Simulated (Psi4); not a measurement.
# CH2FNS (SMILES N=C(F)S): an attempt with Psi4

Wanted: energy and forces of CH2FNS.

Program for the calculation: Psi4 1.11.

**1. Starting point**

CH2FNS has 6 atoms, charge 0, and is taken as a singlet. As SMILES, `N=C(F)S`. Geometry: relaxed at PBE0-D4/def2-TZVP.

Bond lengths: N1–C2 1.243 Å, C2–F3 1.332 Å, C2–S4 1.764 Å, N1–H5 1.013 Å, S4–H6 1.341 Å. Angles: N1–C2–F3 119.1°, N1–C2–S4 133.8°, F3–C2–S4 107.1°, C2–N1–H5 113.4°, C2–S4–H6 95.2°.

**2. The run**

Contents of calc.py:

```python
import psi4

psi4.set_memory(1600000000)
psi4.set_num_threads(1)
psi4.core.set_output_file('output.dat', False)

molecule = psi4.geometry("""
N      0.950900    -0.133600    -0.831100
C      0.296700    -0.460400     0.174500
F      0.690600    -1.513300     0.888300
S     -1.148300     0.183500     0.953900
H      0.576100     0.677000    -1.308300
H     -1.323900     1.182700     0.076600
symmetry c1
""")

psi4.set_options({
    'basis': 'def2-SVPD',
    'scf_type': 'df',
    'soscf': True,
})

result, w = psi4.gradient('r2scan', return_wfn=True)
print('gradient / Eh bohr^-1')
print(result.np.round(6))
print(f'energy = {w.energy():.10f} Eh')
```

Started as:

```
$ python calc.py
```

output.dat:

```text
gradient() will perform analytic gradient computation.

   => Loading Basis Set <=

    Name: DEF2-SVPD
    Role: ORBITAL
    Keyword: BASIS

         ---------------------------------------------------------
                                   SCF
                              RKS Reference
                        1 Threads,   1525 MiB Core
         ---------------------------------------------------------

  ==> Geometry <==

    Molecular point group: c1
    Full point group: C1

    Geometry (in Angstrom), charge = 0, multiplicity = 1:

       Center              X                  Y                   Z               Mass
    ------------   -----------------  -----------------  -----------------  -----------------
         N            1.045482053552     0.226003179845    -1.294317098841    14.003074004430
         C            0.391282053552    -0.100796820155    -0.288717098841    12.000000000000
         F            0.785182053552    -1.153696820155     0.425082901159    18.998403162730
         S           -1.053717946448     0.543103179845     0.490682901159    31.972071174400
         H            0.670682053552     1.036603179845    -1.771517098841     1.007825032230
         H           -1.229317946448     1.542303179845    -0.386617098841     1.007825032230

  Running in c1 symmetry.

  Rotational constants: A =      0.36695  B =      0.17144  C =      0.11685 [cm^-1]
  Rotational constants: A =  11001.01756  B =   5139.59081  C =   3503.01101 [MHz]
  Nuclear repulsion =  155.391146025246854

  Charge       = 0
  Multiplicity = 1
  Electrons    = 40
  Nalpha       = 20
  Nbeta        = 20

  ==> Algorithm <==

  SCF Algorithm Type is DF.
  DIIS enabled.
  MOM disabled.
  Fractional occupation disabled.
  Guess Type is SAD.
  Energy threshold   = 1.00e-08
  Density threshold  = 1.00e-08
  Integral threshold = 1.00e-12

  ==> Primary Basis <==

  Basis Set: DEF2-SVPD
    Blend: DEF2-SVPD
    Number of shells: 44
    Number of basis functions: 106
    Number of Cartesian functions: 114
    Spherical Harmonics?: true
    Max angular momentum: 2

  ==> DFT Potential <==

   => LibXC <=

    Version 7.1.2

   => Composite Functional: R2SCAN <=

    r2SCAN Meta-GGA XC Functional  (0.1021/acs.jpclett.0c02405)

    Deriv               =              1
    GGA                 =           TRUE
    Meta                =           TRUE

    Exchange Hybrid     =          FALSE
    MP2 Hybrid          =          FALSE

   => Exchange Functionals <=

    1.0000   XC_MGGA_X_R2SCAN

   => Correlation Functionals <=

    1.0000   XC_MGGA_C_R2SCAN

   => LibXC Density Thresholds  <==

    XC_MGGA_C_R2SCAN:  1.00E-15
    XC_MGGA_X_R2SCAN:  1.00E-11

   => Molecular Quadrature <=

    Radial Scheme          =       TREUTLER
    Pruning Scheme         =           NONE
    Nuclear Scheme         =       TREUTLER

    Blocking Scheme        =         OCTREE
    BS radius alpha        =              1
    Pruning alpha          =              1
    Radial Points          =             75
    Spherical Points       =            302
    Total Points           =         131297
    Total Blocks           =           1063
    Max Points             =            255
    Max Functions          =            105
    Weights Tolerance      =       1.00E-15

   => Loading Basis Set <=

    Name: (DEF2-SVPD AUX)
    Role: JKFIT
    Keyword: DF_BASIS_SCF

  ==> Integral Setup <==

  DFHelper Memory: AOs need 0.036 GiB; user supplied 0.222 GiB.
  SCF_SUBTYPE=INCORE selected. In-core MEM_DF algorithm will be used.
  Using in-core AOs.

  ==> MemDFJK: Density-Fitted J/K Matrices <==

    J tasked:                   Yes
    K tasked:                    No
    wK tasked:                   No
    Memory [MiB]:               227
    Algorithm:                 Core
    Schwarz Cutoff:           1E-12
    Mask sparsity (%):       0.3382
    Fitting Condition:        1E-10

   => Auxiliary Basis Set <=

  Basis Set: (DEF2-SVPD AUX)
    Blend: DEF2-UNIVERSAL-JKFIT
    Number of shells: 125
    Number of basis functions: 393
    Number of Cartesian functions: 470
    Spherical Harmonics?: true
    Max angular momentum: 4

  Cached 100.0% of DFT collocation blocks in 0.896 [GiB].

  Minimum eigenvalue in the overlap matrix is 2.4807090993E-04.
  Reciprocal condition number of the overlap matrix is 3.0624747191E-05.
    Using symmetric orthogonalization.

  ==> Pre-Iterations <==

  SCF Guess: Superposition of Atomic Densities via on-the-fly atomic UHF (no occupation information).

   -------------------------
    Irrep   Nso     Nmo
   -------------------------
     A        106     106
   -------------------------
    Total     106     106
   -------------------------

  ==> Iterations <==

                           Total Energy        Delta E     RMS |[F,P]|

   @DF-RKS iter SAD:  -591.52797381515893   -5.91528e+02   0.00000e+00
   @DF-RKS iter   1:  -591.47572941688884    5.22444e-02   6.67307e-03 ADIIS/DIIS
   @DF-RKS iter   2:  -590.37086997372410    1.10486e+00   1.40536e-02 ADIIS/DIIS
   @DF-RKS iter   3:  -591.65931154477539   -1.28844e+00   2.57874e-03 ADIIS/DIIS
```

The script printed:

```text
Traceback (most recent call last):
  File "calc.py", line 23, in <module>
    result, w = psi4.gradient('r2scan', return_wfn=True)
RuntimeError:
Fatal Error: Vx: RKS does not support rotated V builds for MGGA's
```

Wall time 6.9 s (1 thread of Intel Xeon Platinum 8488C (Sapphire Rapids), shared host); peak memory 1.2 GiB.

**3. What went wrong**

The run ended with an error.

The telling line is `Fatal Error: Vx: RKS does not support rotated V builds for MGGA's`. To mend it: soscf at its default in place of yes. The program turns down these settings as typed.
